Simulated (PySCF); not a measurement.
**NS (Mononitrogen monosulfide) at UHF/3-21G**

What is the vertical doublet–quartet gap of NS (Mononitrogen monosulfide) at UHF/3-21G? The job is set up through a Python script.

The results are computed with PySCF 2.14.0.

4 further runs of the same task are left out: 1 that didn't finish, 3 set aside as unsound or not needed. Runs told in other sessions of the task aren't counted.

### Step 1. The structure to begin with

NS: 2 atoms, total charge 0, spin state doublet. SMILES: `[N]=S`. Geometry: relaxed at GFN2-xTB.

Bond lengths: N1–S2 1.463 Å.

### Step 2. A single-point energy at UHF/3-21G

Contents of run.py:

```python
from pyscf import gto, scf

system = gto.Mole()
system.atom = '''
N      0.000000     0.000000     0.000000
S      0.000000     0.000000     2.765009
'''
system.spin = 1
system.unit = 'bohr'
system.charge = 0
system.basis = '3-21g'
system.max_memory = 1860
system.verbose = 4
system.build()

mf = scf.UHF(system)
mf.conv_tol = 1e-10
mf.kernel()
if not mf.converged:
    mf = mf.newton().run(mf.mo_coeff, mf.mo_occ)

etot = mf.e_tot
print(f'total energy: {etot:.8f} hartree')
```

On the command line:

```bash
$ OMP_NUM_THREADS=1 python run.py
```

Output:

```text
PySCF version 2.14.0

[INPUT] num. atoms = 2
[INPUT] num. electrons = 23
[INPUT] charge = 0
[INPUT] spin (= nelec alpha-beta = 2S) = 1
[INPUT] symmetry False subgroup None
[INPUT] Mole.unit = bohr
[INPUT] Symbol           X                Y                Z      unit          X                Y                Z       unit  Magmom
[INPUT]  1 N      0.000000000000   0.000000000000   0.000000000000 AA    0.000000000000   0.000000000000   0.000000000000 Bohr   0.0
[INPUT]  2 S      0.000000000000   0.000000000000   1.463179750789 AA    0.000000000000   0.000000000000   2.765009000000 Bohr   0.0

nuclear repulsion = 40.5061972673507
number of shells = 12
number of NR pGTOs = 42
number of NR cGTOs = 22
basis = 3-21g
ecp = {}

******** <class 'pyscf.scf.uhf.UHF'> ********
method = UHF
initial guess = minao
damping factor = 0
level_shift factor = 0
DIIS = <class 'pyscf.scf.diis.CDIIS'>
diis_start_cycle = 1
diis_space = 8
diis_damp = 0
SCF conv_tol = 1e-10
SCF conv_tol_grad = None
SCF max_cycles = 50
direct_scf = True
direct_scf_tol = 1e-13
number electrons alpha = 12  beta = 11
Set gradient conv threshold to 1e-05
init E= -449.463496730228

[... the frontier-level lines of each cycle are left out ...]


cycle= 1 E= -449.576052683189  delta_E= -0.113  |g|= 0.166  |ddm|=  1.4
cycle= 2 E= -449.595584349744  delta_E= -0.0195  |g|= 0.0487  |ddm|= 0.292
cycle= 3 E= -449.598250169739  delta_E= -0.00267  |g|= 0.0287  |ddm|= 0.0901
cycle= 4 E= -449.599347232103  delta_E= -0.0011  |g|= 0.0158  |ddm|= 0.0636
cycle= 5 E= -449.599893432677  delta_E= -0.000546  |g|= 0.0116  |ddm|= 0.0292
cycle= 6 E= -449.600414846952  delta_E= -0.000521  |g|= 0.00928  |ddm|= 0.0328
cycle= 7 E= -449.600922467046  delta_E= -0.000508  |g|= 0.00932  |ddm|= 0.0301
cycle= 8 E= -449.600553400829  delta_E= 0.000369  |g|= 0.00907  |ddm|= 0.0217
cycle= 9 E= -449.598701644152  delta_E= 0.00185  |g|= 0.00899  |ddm|= 0.137
cycle= 10 E= -449.597996451951  delta_E= 0.000705  |g|= 0.00673  |ddm|= 0.0847
[... cycles 11 to 40 left out ...]
cycle= 41 E= -449.600424792744  delta_E= -0.00292  |g|= 0.0169  |ddm|= 0.281
cycle= 42 E= -449.598237601985  delta_E= 0.00219  |g|= 0.00965  |ddm|= 0.196
cycle= 43 E= -449.598112528078  delta_E= 0.000125  |g|= 0.00915  |ddm|= 0.0157
cycle= 44 E= -449.597904447391  delta_E= 0.000208  |g|= 0.0088  |ddm|= 0.0258
cycle= 45 E= -449.599065264154  delta_E= -0.00116  |g|= 0.0148  |ddm|= 0.136
cycle= 46 E= -449.59902157528  delta_E= 4.37e-05  |g|= 0.0143  |ddm|= 0.00504
cycle= 47 E= -449.599292689028  delta_E= -0.000271  |g|= 0.015  |ddm|= 0.0247
cycle= 48 E= -449.59932025333  delta_E= -2.76e-05  |g|= 0.0148  |ddm|= 0.00192
cycle= 49 E= -449.600538396416  delta_E= -0.00122  |g|= 0.0228  |ddm|= 0.0991
cycle= 50 E= -449.598811733185  delta_E= 0.00173  |g|= 0.0101  |ddm|= 0.153
SCF not converged.
SCF energy = -449.598811733185 after 50 cycles  <S^2> = 0.76742633  2S+1 = 2.0173511

******** <class 'pyscf.soscf.newton_ah.SecondOrderUHF'> ********
method = SecondOrderUHF
initial guess = minao
damping factor = 0
level_shift factor = 0
DIIS = <class 'pyscf.scf.diis.CDIIS'>
diis_start_cycle = 1
diis_space = 8
diis_damp = 0
SCF conv_tol = 1e-10
SCF conv_tol_grad = None
SCF max_cycles = 50
direct_scf = True
direct_scf_tol = 1e-13
number electrons alpha = 12  beta = 11
******** <class 'pyscf.scf.uhf.UHF'> Newton solver flags ********
SCF tol = 1e-10
conv_tol_grad = None
max. SCF cycles = 50
direct_scf = True
direct_scf_tol = 1e-13
max_cycle_inner = 12
max_stepsize = 0.05
ah_start_tol = 1e+09
ah_level_shift = 0
ah_conv_tol = 1e-12
ah_lindep = 1e-14
ah_start_cycle = 1
ah_max_cycle = 40
ah_grad_trust_region = 2.5
kf_interval = 4
kf_trust_region = 5
canonicalization = True
Set conv_tol_grad to 1e-05
Initial guess E= -449.598811733185  |g|= 0.0101068
macro= 0  E= -449.598007643802  delta_E= 0.000804089  |g|= 0.0207173  3 KF 17 JK
macro= 1  E= -449.607071507322  delta_E= -0.00906386  |g|= 0.0132891  3 KF 9 JK
macro= 2  E= -449.60713127764  delta_E= -5.97703e-05  |g|= 1.64874e-05  3 KF 12 JK
macro= 3  E= -449.607131277663  delta_E= -2.30216e-11  |g|= 3.8914e-06  1 KF 2 JK
Canonicalize SCF orbitals
macro X = 4  E=-449.607131277663  |g|= 3.8914e-06  total 11 KF 45 JK
converged SCF energy = -449.607131277663  <S^2> = 1.0825103  2S+1 = 2.3086882
total energy: -449.60713128 hartree
```

It took 0.74 s on 1 thread of Arm Neoverse V2, shared host; peak memory 0.12 GiB.

### Step 3. The quartet, same level

Contents of job.py:

```python
from pyscf import gto

mol = gto.M(
    atom='N 0.000000 0.000000 0.000000; S 0.000000 0.000000 1.463180',
    charge=0,
    verbose=3,
    max_memory=1860,
    basis='3-21g',
    spin=3,
)

hf = mol.UHF()
hf.conv_tol = 1e-10
hf.kernel()
if not hf.converged:
    hf = hf.newton().run(hf.mo_coeff, hf.mo_occ)

energy = hf.e_tot
print('Final energy', energy)
```

On the command line:

```bash
$ OMP_NUM_THREADS=1 python job.py
```

Output:

```text
WARN: HOMO -0.0785361208560359 >= LUMO -0.385934185721298

converged SCF energy = -449.514154171694  <S^2> = 3.7639677  2S+1 = 4.0069778
Final energy -449.51415417169386
```

It took 0.6 s on 1 thread of Arm Neoverse V2, shared host; peak memory 0.12 GiB.

### Step 4. Results

At UHF/3-21G:

```
                                        quantity          value
                           doublet: total energy  -449.60713 Eh
                          doublet: dipole moment         1.30 D
     doublet: HOMO energy (highest over α and β)       -9.54 eV
      doublet: LUMO energy (lowest over α and β)        0.42 eV
                                   doublet: ⟨S²⟩          1.083
                           quartet: total energy  -449.51415 Eh
                          quartet: dipole moment         0.92 D
     quartet: HOMO energy (highest over α and β)       -9.99 eV
      quartet: LUMO energy (lowest over α and β)       -0.77 eV
                                   quartet: ⟨S²⟩          3.764
vertical energy of the quartet above the doublet       2.530 eV
```

What this shows: At this shape the quartet lies 2.53 eV (244 kJ/mol) above the doublet. ⟨S²⟩ (doublet) is 1.08 where a pure doublet has 0.75: the reference is spin-contaminated.
